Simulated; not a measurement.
Job for the program: R-r2SCAN/def2-TZVPPD on SiH4 (SMILES [SiH4]). Files ending in .json are basis or fitting sets from the Basis Set Exchange.

Input:
```yaml
crystal:
  periodic: [false, false, false]
  atoms:
    - {symbol: Si, position_ang: [-0.10544162, -0.08185847, -0.04922834]}
    - {symbol: H, position_ang: [-0.04043866, -0.04940526, -1.52810870]}
    - {symbol: H, position_ang: [-1.26519590, -0.89563889, 0.37703459]}
    - {symbol: H, position_ang: [-0.25126792, 1.29784906, 0.46637914]}
    - {symbol: H, position_ang: [1.14056267, -0.67662684, 0.48414118]}
basis:
  gaussian:
    orbitals: def2-TZVPPD.json
hamiltonian:
  xc: {name: r2SCAN}
scf: {lower_state_search: off}
```

The log:

```
Functional definition: r2SCAN
[...]
these checks for a lower state are left out or cut short: stability, starts, cluster_reference, orbital_swaps, neighbouring_geometries, increment
integrals: 0.03 GiB planned
541 factors; their error is unknown
mean field: 0.28 GiB planned
mean field evaluation 1: about -7941.2598 eV, gradient 1.2e1 eV
mean field evaluation 2: about -7941.6600 eV, gradient 6.2e0 eV
mean field evaluation 4: about -7941.7756 eV, gradient 8.5e-2 eV
mean field evaluation 8: about -7941.7598 eV, gradient 2.3e-3 eV
mean field -7941.75975828 eV, -291.8542879987 hartree, gradient 1.4e-6 eV, S^2 0.000000; 0 other end points of the search recorded, 0 dependent functions left out
reference -7941.75976865 eV, -291.8542883796 hartree; 9, 9 occupied and 107, 107 virtual orbitals, 541 factors
Total energy: -7941.75976865 eV, -291.8542883796 hartree
Checks for a lower state left out: stability, starts, cluster_reference, orbital_swaps, neighbouring_geometries, increment
```

Self-consistency was reached.

Cost: roughly 1.9 core-seconds.
